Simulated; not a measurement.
# ClH6NSi (built from SMILES N.[SiH3]Cl): a barrier at many levels of theory

How high is the barrier of this step (Si1–N7 formed, Cl2–H6 formed, Si1–Cl2 broken, H6–N7 broken), and how far do cheaper methods land from CCSD(T)?

Program: an electronic-structure code, Gaussian basis. Level of theory: single points in def2-TZVPP on PBE0-D4/def2-TZVP structures. These are calculated values, not measurements.

Levels: SPW92, PBE-D4, BLYP-D4, r2SCAN-D4, B97M-V, PBE0-D4, B3LYP-D4, r2SCAN0-D4, BHLYP-D4, CAM-B3LYP-D4, wB97X-V, wB97M-V, B2PLYP, PBE-QIDH, RPA on PBE, Hartree-Fock, MP2, CCSD, CCSD(T). The reference is CCSD(T) at the basis limit, from triple and quadruple zeta. Zero-point energies come from PBE0-D4 vibrations.

Cores are frozen in the correlated methods. B3LYP uses VWN-RPA correlation. B2PLYP carries no dispersion term here.

81 further runs of the same task are left out: 1 that didn't finish, 80 set aside as unsound or not needed.

**1. Start, saddle and end, as given**

Charge 0, multiplicity 1. The folders r, ts and p hold the start, the saddle and the end; their coordinates stand in the first inputs.

```tsv
pair	r (Å)	ts (Å)	p (Å)
Si1–N7	3.004	1.863	1.752
Cl2–H6	3.280	1.854	1.334
Si1–Cl2	2.065	2.791	3.983
H6–N7	1.013	1.085	1.747
```

**2. SPW92/def2-TZVPP**

Contents of r/in.yaml:

```yaml
crystal:
  periodic: [false, false, false]
  atoms:
    - {symbol: Si, position_ang: [-1.112174, 0.115848, -0.927507]}
    - {symbol: Cl, position_ang: [0.608697, 0.053147, -2.067870]}
    - {symbol: H, position_ang: [-2.212573, 0.233427, -1.921145]}
    - {symbol: H, position_ang: [-1.127095, 1.318069, -0.069941]}
    - {symbol: H, position_ang: [-1.290545, -1.145869, -0.180759]}
    - {symbol: H, position_ang: [1.551696, -0.964150, 0.904752]}
    - {symbol: N, position_ang: [1.046033, -0.121010, 1.148238]}
    - {symbol: H, position_ang: [1.667331, 0.658586, 0.969097]}
    - {symbol: H, position_ang: [0.868731, -0.147946, 2.145034]}
basis:
  gaussian: {orbitals: def2-TZVPP}
hamiltonian: {xc: lda}
```

Contents of ts/in.yaml:

```yaml
crystal:
  periodic: [false, false, false]
  atoms:
    - {symbol: Si, position_ang: [-0.897962, 0.104541, -0.245365]}
    - {symbol: Cl, position_ang: [1.063309, -1.228549, -1.717557]}
    - {symbol: H, position_ang: [-0.859266, 0.934414, -1.457148]}
    - {symbol: H, position_ang: [-1.702856, 0.873119, 0.761320]}
    - {symbol: H, position_ang: [-1.444380, -1.259302, -0.250128]}
    - {symbol: H, position_ang: [1.304293, -0.392094, -0.080581]}
    - {symbol: N, position_ang: [0.732091, 0.164500, 0.653779]}
    - {symbol: H, position_ang: [1.090312, 1.106716, 0.780149]}
    - {symbol: H, position_ang: [0.714559, -0.303243, 1.555433]}
basis:
  gaussian: {orbitals: def2-TZVPP}
hamiltonian: {xc: lda}
```

Contents of p/in.yaml:

```yaml
crystal:
  periodic: [false, false, false]
  atoms:
    - {symbol: Si, position_ang: [-1.115041, 0.311617, 0.024627]}
    - {symbol: Cl, position_ang: [2.093706, -1.426726, -1.570289]}
    - {symbol: H, position_ang: [-1.085267, 1.026575, -1.272178]}
    - {symbol: H, position_ang: [-1.982748, 1.061708, 0.973419]}
    - {symbol: H, position_ang: [-1.641221, -1.064592, -0.127052]}
    - {symbol: H, position_ang: [1.428099, -0.736347, -0.642386]}
    - {symbol: N, position_ang: [0.545152, 0.166194, 0.564869]}
    - {symbol: H, position_ang: [1.065697, 1.031219, 0.637807]}
    - {symbol: H, position_ang: [0.691724, -0.369548, 1.411086]}
basis:
  gaussian: {orbitals: def2-TZVPP}
hamiltonian: {xc: lda}
```

The same command starts each run, in its folder.

Started as:

```bash
$ dft run in.yaml --threads 2 --pin off --events-out ev --progress --plain --max-ram 4352MiB
```

The runs that follow: PBE-D4/def2-TZVPP; BLYP-D4/def2-TZVPP; r2SCAN-D4/def2-TZVPP; B97M-V/def2-TZVPP; PBE0-D4/def2-TZVPP; B3LYP-D4/def2-TZVPP; r2SCAN0-D4/def2-TZVPP; BHLYP-D4/def2-TZVPP; CAM-B3LYP-D4/def2-TZVPP; wB97X-V/def2-TZVPP; wB97M-V/def2-TZVPP; B2PLYP/def2-TZVPP; PBE-QIDH/def2-TZVPP; RPA on PBE/def2-TZVPP; CCSD(T)/def2-TZVPP; MP2/def2-QZVPP; Vibrations of the start structure; Vibrations of the end structure.

**Question.** What will these runs give? Wanted: barrier, CCSD(T)/CBS; reverse barrier, CCSD(T)/CBS; step energy, CCSD(T)/CBS; barrier with zero-point energy; step energy with zero-point energy; imaginary mode at the saddle; largest T1 diagnostic.

The runs gave:

| quantity | value |
| --- | --- |
| barrier, CCSD(T)/CBS | 16.4 kcal/mol |
| reverse barrier, CCSD(T)/CBS | 7.2 kcal/mol |
| step energy, CCSD(T)/CBS | +9.2 kcal/mol |
| barrier with zero-point energy | 16.9 kcal/mol |
| step energy with zero-point energy | +7.6 kcal/mol |
| imaginary mode at the saddle | 131i cm⁻¹ |
| largest T1 diagnostic | 0.010 |

In words: Among the functionals wB97M-V lands nearest to CCSD(T)/CBS (+0.2 kcal/mol) and SPW92 farthest (-9.1 kcal/mol). Mean unsigned error by rung: LDA 9.1, GGA 2.0, meta-GGA 1.8, hybrid 1.1, range-separated hybrid 0.4, double hybrid 0.6 kcal/mol. PBE-D4 gives a barrier 2.9 kcal/mol too low, outside chemical accuracy (1 kcal/mol). The barrier rises with the share of exact exchange, from BLYP-D4 through B3LYP-D4 to BHLYP-D4 (-1.1, -0.4, +0.8 kcal/mol). Hartree-Fock, with no correlation, is off by +5.7 kcal/mol. Zero-point motion raises the barrier by 0.5 kcal/mol.

Run times: 136 of the runs behind this (inputs of 2 to 9 atoms) took 0.15 s to 2.3 min of wall time each (median 1.9 s), on 2 threads of Intel Xeon Platinum 8488C. Of these: BLYP-D4/def2-TZVPP (7 runs, 2 to 9 atoms), 0.2 to 2.3 s each; B3LYP-D4/def2-TZVPP (7 runs, 2 to 9 atoms), 0.2 to 3 s each; r2SCAN-D4/def2-TZVPP (7 runs, 2 to 9 atoms), 0.45 to 5 s each; wB97X-V/def2-TZVPP (7 runs, 2 to 9 atoms), 0.45 to 8 s each; CCSD(T)/def2-TZVPP (7 runs, 2 to 9 atoms), 0.25 to 36 s each; PBE0-D4/def2-TZVP (2 runs, 9 atoms), 39 s to 2.3 min each. Each time covers all that its run computed. The hosts were shared, and the program was a development build.
